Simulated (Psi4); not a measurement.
# SVWN5/def2-SVPD run of BNH4S (SMILES NBS)

What is the vertical singlet–triplet gap of BNH4S at SVWN5/def2-SVPD? 

Program for the calculation: Psi4 1.11.

2 further runs of the same task are left out: 2 set aside as unsound or not needed.

### Step 1. The system as given

BNH4S: 7 atoms, total charge 0, spin state singlet. SMILES: `NBS`. The shape is that of a PBE0-D4/def2-TZVP optimisation. This is one conformer, not always the lowest.

Bond lengths: N1–B2 1.391 Å, B2–S3 1.816 Å, N1–H4 1.006 Å, N1–H5 1.004 Å, B2–H6 1.194 Å, S3–H7 1.339 Å. Angles: N1–B2–S3 120.0°, N1–B2–H6 119.9°, S3–B2–H6 120.1°, B2–N1–H4 124.2°, B2–N1–H5 121.9°, B2–S3–H7 96.3°, H4–N1–H5 113.8°.

### Step 2. Energy and forces at SVWN5/def2-SVPD

Input file calc.in:

```
memory 1.6 GB

molecule m {
  N     -1.73703625     0.74304031    -1.15670136
  B      0.29668700     0.27268748     0.44238489
  S      2.05753380    -2.65997849     0.16251645
  H     -2.33494560    -0.45410119    -2.50672170
  H     -2.74841768     2.34552807    -1.04993183
  H      0.88080135     1.79939722     1.99668462
  H      3.70121759    -2.17507477     2.02540846
  units au
  symmetry c1
}

set {
  basis def2-SVPD
  puream true
  e_convergence 1e-09
  d_convergence 1e-08
  scf_type pk
  dft_radial_points 99
  dft_spherical_points 590
}

energy_value, wavefunction = gradient('scf', dft_functional={"name": "SVWN5", "x_functionals": {"LDA_X": {}}, "c_functionals": {"LDA_C_VWN": {}}}, return_wfn=True)
oeprop(wavefunction, 'DIPOLE', 'LOWDIN_CHARGES', 'MAYER_INDICES')
```

Command:

```
psi4 calc.in calc.out -n 1
```

calc.out:

```text
[...]
  Running in c1 symmetry.
[...]
  Nuclear repulsion =   89.580008385066492
[...]
  Multiplicity = 1
[...]
  Nalpha       = 16
  Nbeta        = 16
[...]
    Number of basis functions: 99
[...]
   @RKS iter   1:  -477.57918710039746    5.65301e-02   9.00947e-03 DIIS/ADIIS
[...]
   @RKS iter  12:  -477.97690468119924   -3.29692e-12   4.13310e-09 DIIS
[...]
    Orbital Energies [Eh]
    ---------------------
    Doubly Occupied:
       1A    -87.691079     2A    -13.873321     3A     -7.638075
       4A     -6.440129     5A     -5.699524     6A     -5.694867
       7A     -5.691418     8A     -0.789643     9A     -0.667447
      10A     -0.478640    11A     -0.476874    12A     -0.366644
      13A     -0.357605    14A     -0.293184    15A     -0.275778
      16A     -0.226669
[...]
  @RKS Final Energy:  -477.97690468119924
   => Energetics <=
    Nuclear Repulsion Energy =             89.5800083850664919
    One-Electron Energy =                -837.3237000524294444
    Two-Electron Energy =                 305.7351178388926201
    DFT Exchange-Correlation Energy =     -35.9683308527288617
    Empirical Dispersion Energy =           0.0000000000000000
    VV10 Nonlocal Energy =                  0.0000000000000000
    Total Energy =                       -477.9769046811992439
[...]
  -Total Gradient:
     Atom            X                  Y                   Z
    ------   -----------------  -----------------  -----------------
       1       -0.010866475712     0.003261030534    -0.008053806695
       2        0.000836561264     0.006603584564     0.005142670798
       3        0.008575940146     0.000606888501     0.008449175775
       4        0.004095796494     0.009244659090     0.009936897078
       5        0.006985114230    -0.011658970702    -0.001125538189
       6       -0.002630687050    -0.005723881551    -0.006244119698
       7       -0.006998750023    -0.002325166287    -0.008102259228
[...]
 Multipole Moments:
 ------------------------------------------------------------------------------------
     Multipole            Electronic (a.u.)      Nuclear  (a.u.)        Total (a.u.)
 ------------------------------------------------------------------------------------
 L = 1.  Multiply by 2.5417464519 to convert [e a0] to [Debye]
 Dipole X            :          0.9601464           -1.4484414           -0.4882950
 Dipole Y            :         -1.8789692            2.2905783            0.4116091
 Dipole Z            :         -0.3371311            0.1501570           -0.1869741
 Magnitude           :                                                    0.6654422
[...]
```

Wall time 14 s (1 thread of Intel Xeon Platinum 8488C (Sapphire Rapids), shared host); peak memory 0.67 GiB.

### Step 3. The triplet: a single-point energy at USVWN5/def2-SVPD

Input file job.dat:

```
memory 1.6 GB

molecule system {
  0 3
  N     -1.73703625     0.74304031    -1.15670136
  B      0.29668700     0.27268748     0.44238489
  S      2.05753380    -2.65997849     0.16251645
  H     -2.33494560    -0.45410119    -2.50672170
  H     -2.74841768     2.34552807    -1.04993183
  H      0.88080135     1.79939722     1.99668462
  H      3.70121759    -2.17507477     2.02540846
  units bohr
  symmetry c1
  no_reorient
  no_com
}

set globals {
  basis def2-SVPD
  reference uks
  puream true
  e_convergence 1e-09
  d_convergence 1e-08
  scf_type pk
  dft_radial_points 99
  dft_spherical_points 590
  maxiter 200
}

energy("scf", dft_functional={"name": "SVWN5", "x_functionals": {"LDA_X": {}}, "c_functionals": {"LDA_C_VWN": {}}})
print_variables()
```

Command:

```
psi4 job.dat job.out -n 1
```

job.out:

```text
[...]
  Running in c1 symmetry.
[...]
  Nuclear repulsion =   89.580008385066506
[...]
  Multiplicity = 3
[...]
  Nalpha       = 17
  Nbeta        = 15
[...]
    Number of basis functions: 99
[...]
   @UKS iter   1:  -477.23759505282442    3.98122e-01   9.91031e-03 DIIS/ADIIS
[...]
   @UKS iter  33:  -477.77828072190391   -3.06954e-12   2.92809e-09 DIIS
[...]
   @S^2 Observed:                2.001802677E+00
[...]
    Orbital Energies [Eh]
    ---------------------
    Alpha Occupied:
       1A    -87.758309     2A    -13.912148     3A     -7.702311
       4A     -6.415829     5A     -5.764497     6A     -5.760628
       7A     -5.755968     8A     -0.822540     9A     -0.718468
      10A     -0.505560    11A     -0.498795    12A     -0.402651
      13A     -0.373475    14A     -0.336604    15A     -0.289753
      16A     -0.289109    17A     -0.051854
    Alpha Virtual:
      18A     -0.049790    19A     -0.011585    20A      0.001450
      21A      0.015190    22A      0.036398    23A      0.041060
      24A      0.061452    25A      0.076138    26A      0.081786
[...]
  @UKS Final Energy:  -477.77828072190391
   => Energetics <=
    Nuclear Repulsion Energy =             89.5800083850665061
    One-Electron Energy =                -836.0912253275528201
    Two-Electron Energy =                 304.6475629974307822
    DFT Exchange-Correlation Energy =     -35.9146267768483938
    Empirical Dispersion Energy =           0.0000000000000000
    VV10 Nonlocal Energy =                  0.0000000000000000
    Total Energy =                       -477.7782807219039114
[...]
 Multipole Moments:
 ------------------------------------------------------------------------------------
     Multipole            Electronic (a.u.)      Nuclear  (a.u.)        Total (a.u.)
 ------------------------------------------------------------------------------------
 L = 1.  Multiply by 2.5417464519 to convert [e a0] to [Debye]
 Dipole X            :        -22.3137415           21.7433777           -0.5703638
 Dipole Y            :         34.4281097          -34.4791869           -0.0510773
 Dipole Z            :          2.3862963           -2.8192823           -0.4329860
 Magnitude           :                                                    0.7179141
[...]
```

Wall time 39 s (1 thread of Intel Xeon Platinum 8488C (Sapphire Rapids), shared host); peak memory 0.67 GiB.

### Step 4. What came out

At SVWN5/def2-SVPD:

| quantity | value |
| --- | --- |
| singlet: total energy | -477.97690 Eh |
| singlet: dipole moment | 1.69 D |
| singlet: HOMO energy | -6.17 eV |
| singlet: LUMO energy | -0.81 eV |
| singlet: HOMO–LUMO gap | 5.36 eV |
| singlet: largest force on an atom | 0.729 eV/Å |
| triplet: total energy | -477.77828 Eh |
| triplet: dipole moment | 1.82 D |
| triplet: HOMO energy (highest over α and β) | -1.41 eV |
| triplet: ⟨S²⟩ | 2.002 |
| vertical energy of the triplet above the singlet | 5.405 eV |

At this shape the triplet lies 5.40 eV (521 kJ/mol) above the singlet. The largest force (singlet) is 0.73 eV/Å: the shape isn't a stationary point for this species at this level.
